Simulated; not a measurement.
Basis-set extrapolation for C2H4FNO (`O=CNCF`) (PBE0-D4/def2-TZVP geometry, frozen core). Multiplicity 1, RHF reference.

|  | def2-TZVPP | def2-QZVPP |
| --- | --- | --- |
| HF | -306.952490 | -306.966368 |
| MP2 correlation | -1.009697 | -1.088781 |
| CCSD(T) correlation | -1.067456 | not run |

Energies in hartree. Use E(X) = E(∞) + A·exp(−7.88·√X) for Hartree–Fock and E(X) = E(∞) + B·X^(−2.97) for correlation, with X = 3 and 4, and add CCSD(T) minus MP2 of the smaller set to the MP2 limit.

**Question.** What is the CCSD(T) energy at the basis-set limit?

**Answer.** HF limit: -306.966368 + (-0.013878) × 0.13774 = -306.96828. MP2 limit: -1.088781 + (-0.079084) × 0.74074 = -1.14736. Higher-order term: -1.067456 − (-1.009697) = -0.05776. Total: -308.17340 hartree, 4.18 eV below CCSD(T)/def2-TZVPP.

Wall-clock times of runs on this molecule (9 atoms): PBE0-D4/def2-TZVPP single point, 2.7 s; PBE0-D4/def2-TZVP vibrational analysis, 2 min. They ran on 2 threads of AMD EPYC 7B13. The hosts were shared with other jobs. The program was a development build.
